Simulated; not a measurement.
Reactions of C4H7N (`CC=C=CN`).

Calculated with an electronic-structure code (gas phase, PBE0-D4/def2-TZVP geometries, no zero-point term in ΔE). CCSD(T)/CBS adds triple-zeta CCSD(T) − MP2 to the extrapolated MP2 energy (def2 sets, frozen cores). This one scheme is used for every species. Double bonds are as drawn, so ΔE can hold a change between cis and trans. Functionals use def2-TZVPP. B3LYP here is the variant with VWN-RPA as its local correlation; programs differ in this. Triplets are unrestricted, without spin–orbit coupling. One conformer a species, not always the lowest.

```tsv
reaction	CCSD(T)/CBS(def2) (kJ/mol)
`CC=C=CN` → `C=CC(=C)N`	-73
`CC=C=CN` + HCl → `CC=C=CCl` + NH₃	3
`CC=C=CN` + `N/C=C/C=O` → `CN/C=C/C=O` + `C=C=CN`	36
`CC=C=CN` → `CC1CC1=N`	?
`CC=C=CN` + H₂ → `C=C=CN` + CH₄	?
`CC=C=CN` → `CCCC#N`	-152
`CC=C=CN` → `CC#CNC`	37
`CC=C=CN` → `CCC1=NC1`	15
`CC=C=CN` + H–F → `NC=C=CF` + CH₄	?
`CC=C=CN` → `C=C=CN` + `[CH2]` (triplet)	444
```

Q: Fill in the missing values. (Best estimate.)

A: Computed: `CC=C=CN` → `CC1CC1=N`: +12.1 kJ/mol; `CC=C=CN` + H₂ → `C=C=CN` + CH₄: -58.9 kJ/mol; `CC=C=CN` + H–F → `NC=C=CF` + CH₄: +47.1 kJ/mol.

Largest T1 diagnostic: 0.016, for `N/C=C/C=O`.

Wall times of runs on species here (2 to 13 atoms): PBE0-D4/def2-TZVPP single point (17 runs), 0.05 to 3.5 s each; PBE0-D4/def2-TZVP vibrational analysis (14 runs), 0.15 s to 3.6 min each. They ran on 2 to 4 threads of various AMD EPYC, Arm Neoverse and Intel Xeon processors (where recorded). Some hosts were shared with other jobs. The program was a development build.
